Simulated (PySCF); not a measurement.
# One shape, several levels: AlHO2 (SMILES [O]=[Al][OH])

We compute a comparison of 4 runs (RPA/STO-3G, RPA@PBE/STO-3G, QCISD(T)/STO-3G, FCI/STO-3G) of AlHO2. The job is set up through a Python script.

The results are computed with PySCF 2.14.0.

### Step 1. The structure to begin with

The species is AlHO2 (4 atoms), typed as a singlet with charge 0. As SMILES, `[O]=[Al][OH]`. The start is not the relaxed shape.

Bond lengths: O1–Al2 1.886 Å, Al2–O3 1.628 Å, O3–H4 0.949 Å. Angles: O1–Al2–O3 180.0°, Al2–O3–H4 179.6°.

### Step 2. The energy at RPA/STO-3G (run 1)

Input file calc.py:

```python
from pyscf import gto
from pyscf.gw.rpa import RPA

mol = gto.Mole()
mol.atom = 'O -1.832173 -1.601458 -0.743166; Al -0.474020 -0.415070 -0.191330; O 0.698750 0.609040 0.285100; H 1.381100 1.209770 0.557430'
mol.charge = 0
mol.spin = 0
mol.basis = 'sto-3g'
mol.max_memory = 1860
mol.verbose = 4
mol.build()

calc0 = mol.RHF()
calc0.conv_tol = 1e-10
calc0.kernel()
if not calc0.converged:
    calc0 = calc0.newton().run(calc0.mo_coeff, calc0.mo_occ)

rpa = RPA(calc0, frozen=7)
rpa.kernel()
e_exx = calc0.e_tot
e_tot = e_exx + rpa.e_corr
print(f'total energy: {e_tot:.8f} hartree')
```

On the command line:

```bash
$ OMP_NUM_THREADS=1 python calc.py
```

What it wrote:

```text
PySCF version 2.14.0

[... 60 lines left out ...]
converged SCF energy = -387.153601668953
[... 1 line left out ...]
******** <class 'pyscf.gw.rpa.RPA'> ********
method = RPA
nocc = 8  nmo = 13
frozen orbitals = 7
mem_avail = 1735.04  mem_blk = 0.00  auxlen = 172

******** <class 'pyscf.df.df.DF'> ********
auxbasis = auxmol.basis = {'H': 'def2-svp-ri', 'Al': 'def2-svp-ri', 'O': 'def2-svp-ri'}
Lowest orbital energy difference:  5.5854e-01
E(RPA) = -387.033985880546  E_corr = -0.114548965835334  E_hf = -386.919436914711
total energy: -387.26815063 hartree
```

Wall time 1.2 s (1 thread of Arm Neoverse N1, shared host); peak memory 0.12 GiB.

### Step 3. The energy at RPA@PBE/STO-3G (run 2)

Input file calc.py:

```python
from pyscf import gto, dft
from pyscf.gw.rpa import RPA

mol = gto.M(
    atom='''
O     -3.462305    -3.026317    -1.404380
Al    -0.895768    -0.784369    -0.361561
O      1.320446     1.150919     0.538761
H      2.609901     2.286134     1.053390
''',
    verbose=3,
    spin=0,
    unit='bohr',
    max_memory=1860,
    charge=0,
    basis='sto-3g',
)

calc0 = dft.RKS(mol)
calc0.xc = 'pbe'
calc0.grids.level = 5
calc0.conv_tol = 1e-10
calc0.kernel()
if not calc0.converged:
    calc0 = calc0.newton().run(calc0.mo_coeff, calc0.mo_occ)

rpa = RPA(calc0, frozen=7)
rpa.kernel()
e_exx = calc0.to_hf().energy_tot(calc0.make_rdm1())
e_final = e_exx + rpa.e_corr
print('E(%s) = %.9f' % ('PBE', e_final))
```

On the command line:

```bash
$ OMP_NUM_THREADS=1 python calc.py
```

What it wrote:

```text
converged SCF energy = -388.044848457956
E(RPA) = -387.144985863187  E_corr = -0.29699224450947  E_hf = -386.847993618677
E(PBE) = -387.379024911
```

It took 5.4 s on 1 thread of Arm Neoverse N1, shared host; peak memory 0.2 GiB.

Run 3 isn't shown in full; the table further down has it.

### Step 4. A single-point energy at FCI/STO-3G (run 4)

Input file input.py:

```python
from pyscf import gto, mcscf
from pyscf import fci

mol = gto.M(
    atom='''
O     -3.462305    -3.026317    -1.404380
Al    -0.895768    -0.784369    -0.361561
O      1.320446     1.150919     0.538761
H      2.609901     2.286134     1.053390
''',
    spin=0,
    verbose=3,
    basis='sto-3g',
    max_memory=1860,
    unit='bohr',
)

mf = mol.RHF()
mf.conv_tol = 1e-10
mf.kernel()
if not mf.converged:
    mf = mf.newton().run(mf.mo_coeff, mf.mo_occ)

cas = mcscf.CASCI(mf, mf.mo_coeff.shape[-1] - 7, (mol.nelec[0] - 7, mol.nelec[1] - 7))  # full CI above the frozen core
cas.fcisolver = fci.direct_spin0.FCI(mol)  # even spin states alone
cas.kernel()
print('<S^2> = %.4f' % cas.fcisolver.spin_square(cas.ci, cas.ncas, cas.nelecas)[0])
e_final = cas.e_tot
print('E(%s) = %.9f' % ('FCI', e_final))
```

On the command line:

```bash
$ OMP_NUM_THREADS=1 python input.py
```

What it wrote:

```text
converged SCF energy = -387.153601687492
CASCI E = -387.303555068814  E(CI) = -54.1515607557473  S^2 = 0.0000000
<S^2> = 0.0000
E(FCI) = -387.303555069
```

It took 53 s on 1 thread of Arm Neoverse N1, shared host; peak memory 0.48 GiB.

### Step 5. All runs side by side

```
run            level  integration grid  energy (Eh)  dipole moment (D) of the reference  HOMO energy (eV)  LUMO energy (eV)  wall time
  1       RPA/STO-3G                 –  -387.268151                                3.65             -5.99              9.20      1.2 s
  2   RPA@PBE/STO-3G                 5  -387.379025                                3.73              0.81              2.56      5.4 s
  3  QCISD(T)/STO-3G                 –  -387.312912                                3.65             -5.99              9.20      1.2 s
  4       FCI/STO-3G                 –  -387.303555                                3.65             -5.99              9.20       53 s
```

### Step 6. Outcome

```
                                          quantity          value
                               run 4: total energy  -387.30356 Eh
       run 4: dipole moment (Hartree–Fock density)         3.65 D
        run 4: HOMO energy (Hartree–Fock orbitals)       -5.99 eV
        run 4: LUMO energy (Hartree–Fock orbitals)        9.20 eV
      run 4: HOMO–LUMO gap (Hartree–Fock orbitals)       15.20 eV
run 4: correlation energy (7 core orbitals frozen)     -150.0 mEh
```

What this shows: Against full CI in this basis: QCISD(T) -9.4 mEh. All runs together took 60 s, the longest 53 s.
